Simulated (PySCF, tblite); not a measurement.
# C3H8N+: Lewis adducts, part 2 of 4

tblite 0.8.0 and PySCF 2.14.0. Atoms count from 0. Earlier steps stand in the parts before.

### Step 12. Vibrational analysis with GFN2-xTB

The job: settings as JSON, then the geometry in Å.

```
{"job": {"kind": "ir", "xc": "GFN2-xTB", "basis": "xTB"}, "charge": 0, "multiplicity": 1}
C     -0.731546     0.619065     1.165563
N     -0.008447     0.434538    -0.074316
C      1.287683    -0.166179     0.156769
C     -0.782416    -0.334264    -1.025296
H     -1.674533     1.122590     0.957070
H     -0.142803     1.247391     1.832520
H      1.217880    -1.175485     0.594384
H      1.859168     0.466635     0.834395
H      1.823734    -0.234692    -0.788792
H     -1.724349     0.178271    -1.216142
H     -0.230244    -0.405571    -1.961393
H     -1.003228    -1.354104    -0.669679
H     -0.947085    -0.332241     1.679041
```

The log of the run:

```text
mode    cm-1     km/mol
  1     218.7      0.00
  2     237.0      0.25
  3     238.1      0.25
  4     372.3     11.39
  5     423.3      0.64
  6     423.4      0.65
  7     871.8     20.76
  8    1025.0      0.00
  9    1060.4      8.53
 10    1060.4      8.64
 11    1080.4      8.85
 12    1080.6      8.95
 13    1190.5     15.65
 14    1276.4      5.09
 15    1276.7      5.09
 16    1412.8      2.83
 17    1412.9      2.88
 18    1429.2      0.01
 19    1486.6      0.12
 20    1487.1      5.05
 21    1487.2      5.06
 22    1495.5      1.68
 23    1495.6      1.63
 24    1505.3     10.63
 25    2832.3     25.85
 26    2832.9     25.87
 27    2847.8    245.60
 28    3007.7      0.05
 29    3014.3      2.22
 30    3014.5      2.45
 31    3015.1     11.69
 32    3017.9    110.97
 33    3018.1    111.02
ZPE 308.923  H(298)-E 326.062  G(298)-E 239.439 kJ/mol  S 290.53 J/(mol K)
```

The strongest bands and the atoms that carry them (share of the mass-weighted mode):

```tsv
cm⁻¹	km/mol	atoms
872	20.8	C3 23 %, C0 23 %, C2 23 %, N1 11 %
1190	15.7	N1 22 %, H11 10 %, H12 10 %
2832	25.9	H11 64 %, H12 18 %, H6 11 %
2833	25.9	H6 49 %, H12 43 %
2848	245.6	H6 33 %, H12 32 %, H11 29 %
3015	11.7	H4 37 %, H8 31 %
3018	111.0	H7 37 %, H9 21 %, H5 19 %, H4 11 %
3018	111.0	H8 35 %, H10 25 %, H4 19 %, H5 12 %
```

### Step 13. Single point (C3H9N): wB97X-D3(BJ)/ma-def2-SVP

Geometry: GFN2-xTB.

The job, as its differences from that of step 12:

```diff
@@ -1,2 +1,2 @@
-{"job": {"kind": "ir", "xc": "GFN2-xTB", "basis": "xTB"}, "charge": 0, "multiplicity": 1}
+{"job": {"kind": "sp", "xc": "wB97X", "basis": "ma-def2-SVP", "d3": "d3bj", "grid": 2}, "charge": 0, "multiplicity": 1}
 C     -0.731546     0.619065     1.165563
```

The log of the run:

```text
coarse grid: 9904 points
cycle   1  E = -174.4137354018  dE =  3.758e-01  |g| = 2.084e-01  |ddm| = 3.425e+00
cycle   2  E = -174.4246586287  dE = -1.092e-02  |g| = 1.009e-01  |ddm| = 4.462e-01
cycle   3  E = -174.4264373504  dE = -1.779e-03  |g| = 4.556e-02  |ddm| = 2.849e-01
cycle   4  E = -174.4268939841  dE = -4.566e-04  |g| = 7.605e-03  |ddm| = 5.104e-02
cycle   5  E = -174.4269132428  dE = -1.926e-05  |g| = 1.606e-03  |ddm| = 1.811e-02
cycle   6  E = -174.4269147844  dE = -1.542e-06  |g| = 5.823e-04  |ddm| = 6.561e-03
final grid: 92968 points
cycle   7  E = -174.4421590326  dE = -1.265e-05  |g| = 1.962e-03  |ddm| = 2.244e-02
cycle   8  E = -174.4421596774  dE = -6.448e-07  |g| = 1.242e-03  |ddm| = 5.596e-03
cycle   9  E = -174.4421600449  dE = -3.675e-07  |g| = 9.029e-05  |ddm| = 1.188e-03
cycle  10  E = -174.4421600488  dE = -3.932e-09  |g| = 3.160e-05  |ddm| = 6.153e-04
converged SCF energy = -174.4421600488
```

Run time: 2.8 s. Hardware: 1 thread of Arm Neoverse V2, shared host; peak memory 0.53 GiB.

### Step 14. Single point (H−): wB97X-D3(BJ)/aug-cc-pVQZ

Geometry: atom.

The job: settings as JSON, then the geometry in Å.

```
{"job": {"kind": "sp", "xc": "wB97X", "basis": "aug-cc-pVQZ", "d3": "d3bj", "grid": 2}, "charge": -1, "multiplicity": 1}
H      0.000000     0.000000     0.000000
```

The log of the run:

```text
coarse grid: 624 points
cycle   1  E = -0.4794171054  dE = -1.015e-01  |g| = 2.527e-01  |ddm| = 6.582e-01
cycle   2  E = -0.5381722538  dE = -5.876e-02  |g| = 6.336e-02  |ddm| = 1.032e+00
cycle   3  E = -0.5395372407  dE = -1.365e-03  |g| = 2.038e-02  |ddm| = 1.567e-01
cycle   4  E = -0.5398348211  dE = -2.976e-04  |g| = 2.496e-03  |ddm| = 1.030e-01
cycle   5  E = -0.5398453937  dE = -1.057e-05  |g| = 5.428e-04  |ddm| = 2.809e-02
cycle   6  E = -0.5398459074  dE = -5.137e-07  |g| = 1.745e-05  |ddm| = 7.888e-03
final grid: 5376 points
cycle   7  E = -0.5398580152  dE = -5.689e-08  |g| = 8.060e-05  |ddm| = 2.055e-03
cycle   8  E = -0.5398580206  dE = -5.463e-09  |g| = 2.445e-05  |ddm| = 4.099e-04
converged SCF energy = -0.5398580206
```

It took 0.07 s on 1 thread of Arm Neoverse V2, shared host.

### Step 15. Single point (C₃H₉N): wB97X-D3(BJ)/ma-def2-SVP in dichloromethane

Geometry: GFN2-xTB.

The job: settings as JSON, then the geometry in Å.

```
{"job": {"kind": "sp", "xc": "wB97X", "basis": "ma-def2-SVP", "d3": "d3bj", "grid": 2, "solvent": "dichloromethane"}, "charge": 0, "multiplicity": 1}
C     -0.731546     0.619065     1.165563
N     -0.008447     0.434538    -0.074316
C      1.287683    -0.166179     0.156769
C     -0.782416    -0.334264    -1.025296
H     -1.674533     1.122590     0.957070
H     -0.142803     1.247391     1.832520
H      1.217880    -1.175485     0.594384
H      1.859168     0.466635     0.834395
H      1.823734    -0.234692    -0.788792
H     -1.724349     0.178271    -1.216142
H     -0.230244    -0.405571    -1.961393
H     -1.003228    -1.354104    -0.669679
H     -0.947085    -0.332241     1.679041
```

The log of the run:

```text
final grid: 92968 points
cycle   1  E = -174.4454866758  dE = -2.865e-04  |g| = 9.538e-03  |ddm| = 2.637e-01
cycle   2  E = -174.4455177918  dE = -3.112e-05  |g| = 7.154e-03  |ddm| = 5.556e-02
cycle   3  E = -174.4455303750  dE = -1.258e-05  |g| = 1.735e-03  |ddm| = 1.655e-02
cycle   4  E = -174.4455328648  dE = -2.490e-06  |g| = 6.135e-04  |ddm| = 1.329e-02
cycle   5  E = -174.4455331681  dE = -3.032e-07  |g| = 1.598e-04  |ddm| = 4.272e-03
cycle   6  E = -174.4455331827  dE = -1.467e-08  |g| = 4.546e-05  |ddm| = 5.048e-04
cycle   7  E = -174.4455331849  dE = -2.169e-09  |g| = 6.336e-06  |ddm| = 3.785e-04
converged SCF energy = -174.4455331849
```

It took 3.7 s on 1 thread of Arm Neoverse V2, shared host; peak memory 0.63 GiB.

### Step 16. Single point (C₃H₈N+): wB97X-D3(BJ)/ma-def2-SVP in dichloromethane

Geometry: GFN2-xTB.

The job: settings as JSON, then the geometry in Å.

```
{"job": {"kind": "sp", "xc": "wB97X", "basis": "ma-def2-SVP", "d3": "d3bj", "grid": 2, "solvent": "dichloromethane"}, "charge": 1, "multiplicity": 1}
C     -0.632434     0.901971     0.985930
N     -0.091921     0.130498     0.140172
C      1.291206    -0.249993     0.212700
C     -0.813935    -0.430802    -0.967344
H     -1.676842     1.171798     0.908174
H     -0.064553     1.313112     1.809368
H      1.375308    -1.336678     0.273104
H      1.782613     0.192842     1.076594
H      1.812026     0.066858    -0.692915
H     -1.850676    -0.100846    -0.976464
H     -0.340132    -0.139201    -1.906554
H     -0.788262    -1.520929    -0.914820
```

The log of the run:

```text
final grid: 87592 points
cycle   1  E = -173.6618720144  dE = -3.190e-04  |g| = 8.490e-03  |ddm| = 9.400e-02
cycle   2  E = -173.6618942257  dE = -2.221e-05  |g| = 6.183e-03  |ddm| = 2.278e-02
cycle   3  E = -173.6619024192  dE = -8.194e-06  |g| = 1.603e-03  |ddm| = 5.817e-03
cycle   4  E = -173.6619036219  dE = -1.203e-06  |g| = 7.890e-04  |ddm| = 3.730e-03
cycle   5  E = -173.6619038301  dE = -2.081e-07  |g| = 1.486e-04  |ddm| = 1.268e-03
cycle   6  E = -173.6619038442  dE = -1.417e-08  |g| = 6.252e-05  |ddm| = 3.329e-04
cycle   7  E = -173.6619038457  dE = -1.454e-09  |g| = 1.534e-05  |ddm| = 1.248e-04
converged SCF energy = -173.6619038457
```

Wall time 2.9 s (1 thread of Arm Neoverse V2, shared host); peak memory 0.62 GiB.

### Step 17. Single point (H−): wB97X-D3(BJ)/aug-cc-pVQZ in dichloromethane

Geometry: atom.

The job: settings as JSON, then the geometry in Å.

```
{"job": {"kind": "sp", "xc": "wB97X", "basis": "aug-cc-pVQZ", "d3": "d3bj", "grid": 2, "solvent": "dichloromethane"}, "charge": -1, "multiplicity": 1}
H      0.000000     0.000000     0.000000
```

The log of the run:

```text
final grid: 5376 points
cycle   1  E = -0.6473875794  dE = -2.108e-02  |g| = 5.919e-02  |ddm| = 5.082e-01
cycle   2  E = -0.6505879401  dE = -3.200e-03  |g| = 2.151e-02  |ddm| = 2.311e-01
cycle   3  E = -0.6512477756  dE = -6.598e-04  |g| = 2.206e-03  |ddm| = 1.373e-01
cycle   4  E = -0.6512569050  dE = -9.129e-06  |g| = 7.750e-05  |ddm| = 1.744e-02
cycle   5  E = -0.6512569083  dE = -3.271e-09  |g| = 7.332e-06  |ddm| = 3.832e-04
converged SCF energy = -0.6512569083
```

Run time: 0.05 s. Hardware: 1 thread of Arm Neoverse V2, shared host.

### Step 18. Optimising the geometry with GFN2-xTB

This step treats C₄H₁₁N, `CCN(C)C`.

The job: settings as JSON, then the geometry in Å.

```
{"job": {"kind": "relax", "xc": "GFN2-xTB", "basis": "xTB"}, "charge": 0, "multiplicity": 1}
C     -0.616200     0.895900     0.980600
N     -0.102700     0.139200     0.117200
C      1.308700    -0.257600     0.215900
C     -0.816400    -0.416200    -0.987900
H     -1.680100     1.168000     0.919500
H     -0.075600     1.311400     1.800600
H      1.375700    -1.330800     0.262100
H      1.794100     0.201900     1.081600
H      1.821000     0.060000    -0.694100
H     -1.860000    -0.103500    -0.971200
H     -0.347000    -0.143200    -1.913400
H     -0.796700    -1.527600    -0.914900
C     -0.314000     2.160600     0.188100
H      0.816800     2.376100    -0.005200
H     -0.719700     2.210600    -0.897700
H     -0.683800     3.155500     0.619500
```

The log of the run:

```text
step      E/eV     max force
  0    -461.71781   12.456
  1    -463.08394    7.598
  2    -464.03488    4.105
  3    -464.56304    1.182
  4    -464.66834    1.095
  5    -464.82287    0.608
  6    -464.85527    0.521
  7    -464.91786    0.444
  8    -464.93736    0.412
  9    -464.95126    0.205
 10    -464.95732    0.222
 11    -464.96301    0.201
 12    -464.96806    0.174
 13    -464.97344    0.192
 14    -464.97775    0.171
 15    -464.98048    0.112
 16    -464.98196    0.104
 17    -464.98304    0.089
 18    -464.98409    0.092
 19    -464.98522    0.081
 20    -464.98646    0.097
 21    -464.98790    0.117
 22    -464.98979    0.119
 23    -464.99253    0.156
 24    -464.99653    0.172
 25    -465.00150    0.167
 26    -465.00539    0.127
 27    -465.00743    0.109
 28    -465.00898    0.110
 29    -465.01049    0.078
 30    -465.01141    0.077
 31    -465.01204    0.068
 32    -465.01269    0.059
 33    -465.01354    0.074
 34    -465.01445    0.068
 35    -465.01525    0.065
 36    -465.01595    0.064
 37    -465.01675    0.066
 38    -465.01744    0.049
 39    -465.01775    0.024
 40    -465.01782    0.014
 41    -465.01783    0.008
```

Step by step: (not every step is listed)

```tsv
step	energy from step 0 (eV)	largest force (eV/Å)
0	0.0000	12.4559
1	-1.3661	7.5976
2	-2.3171	4.1054
3	-2.8452	1.1825
4	-2.9505	1.0952
5	-3.1051	0.6077
6	-3.1375	0.5210
7	-3.2001	0.4437
8	-3.2196	0.4115
10	-3.2395	0.2217
12	-3.2502	0.1743
14	-3.2599	0.1709
16	-3.2642	0.1042
18	-3.2663	0.0922
20	-3.2687	0.0967
22	-3.2720	0.1185
24	-3.2787	0.1716
26	-3.2876	0.1273
28	-3.2912	0.1103
30	-3.2936	0.0770
32	-3.2949	0.0588
34	-3.2966	0.0678
36	-3.2981	0.0644
37	-3.2989	0.0655
38	-3.2996	0.0486
39	-3.2999	0.0236
40	-3.3000	0.0141
41	-3.3000	0.0081
```

Close pairs (by a distance rule), those that changed most:

```tsv
bond	before (Å)	after (Å)	change (Å)
C0–N1	1.258	1.450	+0.193
C12–H13	1.167	1.087	-0.080
C12–H14	1.160	1.087	-0.073
C12–H15	1.146	1.087	-0.059
C3–H10	1.073	1.101	+0.028
C0–H5	1.066	1.094	+0.028
C3–H11	1.114	1.091	-0.023
N1–C2	1.469	1.446	-0.023
```

The next job starts from the end point, and lists it.

### Step 19. Vibrational analysis with GFN2-xTB

The job: settings as JSON, then the geometry in Å.

```
{"job": {"kind": "ir", "xc": "GFN2-xTB", "basis": "xTB"}, "charge": 0, "multiplicity": 1}
C     -0.589118     1.131600     0.856473
N     -0.174839    -0.152072     0.323666
C      1.259519    -0.318510     0.245448
C     -0.821473    -0.506601    -0.920261
H     -1.674828     1.089938     0.986989
H     -0.137956     1.227615     1.848781
H      1.479040    -1.368791     0.050875
H      1.706134    -0.042416     1.199485
H      1.728456     0.280087    -0.550669
H     -1.895710    -0.357989    -0.821919
H     -0.461797     0.073878    -1.783844
H     -0.634956    -1.561895    -1.122226
C     -0.233154     2.368769     0.022792
H      0.843838     2.457235    -0.097844
H     -0.692861     2.316964    -0.961230
H     -0.596286     3.262178     0.524103
```

The log of the run:

```text
mode    cm-1     km/mol
  1      93.7      0.12
  2     198.0      0.16
  3     229.2      0.16
  4     247.7      0.05
  5     265.0      3.91
  6     401.8      3.54
  7     427.3      0.20
  8     489.1      9.37
  9     818.8      5.98
 10     825.5     10.93
 11     976.2      7.94
 12    1041.1      1.92
 13    1053.7     14.09
 14    1075.9      3.31
 15    1088.4      6.74
 16    1091.2     32.91
 17    1151.5     10.92
 18    1221.7      6.24
 19    1283.4     11.45
 20    1317.4      4.05
 21    1337.4     20.02
 22    1398.1      8.05
 23    1412.5      2.24
 24    1422.6      0.97
 25    1480.0      1.18
 26    1483.0      2.60
 27    1492.8      5.44
 28    1493.6      5.24
 29    1502.6      2.71
 30    1511.7      0.03
 31    1511.9      1.73
 32    2845.1     18.05
 33    2852.5    155.95
 34    2943.9     45.57
 35    2954.2     47.06
 36    2995.1      1.57
 37    2999.3     82.09
 38    3016.4     45.89
 39    3017.3     34.00
 40    3038.1     49.12
 41    3038.8     56.57
 42    3044.6     23.24
ZPE 383.330  H(298)-E 403.894  G(298)-E 305.568 kJ/mol  S 329.79 J/(mol K)
```

Which atoms move in the most intense modes:

```tsv
cm⁻¹	km/mol	atoms
2852	155.9	H8 49 %, H10 44 %
2944	45.6	H4 47 %, H5 43 %
2954	47.1	H5 49 %, H4 46 %
2999	82.1	H6 53 %, H11 39 %
3016	45.9	H7 91 %
3017	34.0	H9 91 %
3038	49.1	H15 47 %, H14 25 %, H13 19 %
3039	56.6	H13 47 %, H14 43 %
```

### Step 20. Single point (C₄H₁₁N): wB97X-D3(BJ)/ma-def2-SVP

Geometry: GFN2-xTB.

The job, as its differences from that of step 19:

```diff
@@ -1,2 +1,2 @@
-{"job": {"kind": "ir", "xc": "GFN2-xTB", "basis": "xTB"}, "charge": 0, "multiplicity": 1}
+{"job": {"kind": "sp", "xc": "wB97X", "basis": "ma-def2-SVP", "d3": "d3bj", "grid": 2}, "charge": 0, "multiplicity": 1}
 C     -0.589118     1.131600     0.856473
```

The log of the run:

```text
coarse grid: 12232 points
cycle   1  E = -213.7153293591  dE =  5.324e-01  |g| = 2.356e-01  |ddm| = 3.911e+00
cycle   2  E = -213.7292432109  dE = -1.391e-02  |g| = 1.154e-01  |ddm| = 5.737e-01
cycle   3  E = -213.7317369223  dE = -2.494e-03  |g| = 4.612e-02  |ddm| = 2.873e-01
cycle   4  E = -213.7322011233  dE = -4.642e-04  |g| = 1.047e-02  |ddm| = 5.902e-02
cycle   5  E = -213.7322296839  dE = -2.856e-05  |g| = 2.723e-03  |ddm| = 2.243e-02
cycle   6  E = -213.7322323903  dE = -2.706e-06  |g| = 6.786e-04  |ddm| = 6.120e-03
final grid: 114920 points
cycle   7  E = -213.7527865612  dE = -1.833e-05  |g| = 2.425e-03  |ddm| = 3.741e-02
cycle   8  E = -213.7527875414  dE = -9.802e-07  |g| = 1.596e-03  |ddm| = 9.266e-03
cycle   9  E = -213.7527881578  dE = -6.163e-07  |g| = 1.188e-04  |ddm| = 1.638e-03
cycle  10  E = -213.7527881645  dE = -6.736e-09  |g| = 4.265e-05  |ddm| = 9.554e-04
converged SCF energy = -213.7527881645
```

Run time: 4.6 s. Hardware: 1 thread of Arm Neoverse V2, shared host; peak memory 0.58 GiB.

### Step 21. Single point (CH3−): wB97X-D3(BJ)/ma-def2-SVP

Geometry: GFN2-xTB.

The job: settings as JSON, then the geometry in Å.

```
{"job": {"kind": "sp", "xc": "wB97X", "basis": "ma-def2-SVP", "d3": "d3bj", "grid": 2}, "charge": -1, "multiplicity": 1}
C      0.011892     0.008874     0.369951
H      1.020904    -0.134785    -0.154118
H     -0.622212    -0.813711    -0.114189
H     -0.390116     0.949167    -0.147352
```

The log of the run:

```text
coarse grid: 2952 points
cycle   1  E = -39.7529338944  dE = -2.333e-01  |g| = 4.195e-01  |ddm| = 1.534e+00
cycle   2  E = -39.7725214151  dE = -1.959e-02  |g| = 4.146e-01  |ddm| = 9.690e-01
cycle   3  E = -39.8226502743  dE = -5.013e-02  |g| = 2.235e-02  |ddm| = 3.706e-01
cycle   4  E = -39.8230133976  dE = -3.631e-04  |g| = 1.009e-02  |ddm| = 6.392e-02
cycle   5  E = -39.8231018248  dE = -8.843e-05  |g| = 2.111e-03  |ddm| = 4.033e-02
cycle   6  E = -39.8231099717  dE = -8.147e-06  |g| = 5.692e-04  |ddm| = 1.414e-02
final grid: 27328 points
cycle   7  E = -39.8277469890  dE = -1.638e-06  |g| = 9.073e-04  |ddm| = 4.635e-03
cycle   8  E = -39.8277472615  dE = -2.725e-07  |g| = 8.406e-04  |ddm| = 2.735e-03
cycle   9  E = -39.8277474964  dE = -2.350e-07  |g| = 1.455e-04  |ddm| = 9.005e-04
cycle  10  E = -39.8277475680  dE = -7.161e-08  |g| = 5.098e-05  |ddm| = 1.612e-03
cycle  11  E = -39.8277475780  dE = -9.988e-09  |g| = 6.560e-06  |ddm| = 7.791e-04
converged SCF energy = -39.8277475780
```

Run time: 0.19 s. Hardware: 1 thread of Arm Neoverse V2, shared host.

### Step 22. Single point (C4H11N): wB97X-D3(BJ)/ma-def2-SVP in dichloromethane

Geometry: GFN2-xTB.

The job: settings as JSON, then the geometry in Å.

```
{"job": {"kind": "sp", "xc": "wB97X", "basis": "ma-def2-SVP", "d3": "d3bj", "grid": 2, "solvent": "dichloromethane"}, "charge": 0, "multiplicity": 1}
C     -0.589118     1.131600     0.856473
N     -0.174839    -0.152072     0.323666
C      1.259519    -0.318510     0.245448
C     -0.821473    -0.506601    -0.920261
H     -1.674828     1.089938     0.986989
H     -0.137956     1.227615     1.848781
H      1.479040    -1.368791     0.050875
H      1.706134    -0.042416     1.199485
H      1.728456     0.280087    -0.550669
H     -1.895710    -0.357989    -0.821919
H     -0.461797     0.073878    -1.783844
H     -0.634956    -1.561895    -1.122226
C     -0.233154     2.368769     0.022792
H      0.843838     2.457235    -0.097844
H     -0.692861     2.316964    -0.961230
H     -0.596286     3.262178     0.524103
```

The log of the run:

```text
final grid: 114920 points
cycle   1  E = -213.7560821189  dE = -2.845e-04  |g| = 9.244e-03  |ddm| = 2.750e-01
cycle   2  E = -213.7561118141  dE = -2.970e-05  |g| = 6.829e-03  |ddm| = 6.061e-02
cycle   3  E = -213.7561232451  dE = -1.143e-05  |g| = 1.717e-03  |ddm| = 1.655e-02
cycle   4  E = -213.7561256225  dE = -2.377e-06  |g| = 6.083e-04  |ddm| = 1.404e-02
cycle   5  E = -213.7561259408  dE = -3.183e-07  |g| = 1.539e-04  |ddm| = 4.706e-03
cycle   6  E = -213.7561259567  dE = -1.595e-08  |g| = 5.153e-05  |ddm| = 5.795e-04
cycle   7  E = -213.7561259594  dE = -2.680e-09  |g| = 7.388e-06  |ddm| = 4.493e-04
converged SCF energy = -213.7561259594
```

It took 5.7 s on 1 thread of Arm Neoverse V2, shared host; peak memory 0.74 GiB.

[end of part 2 of 4]
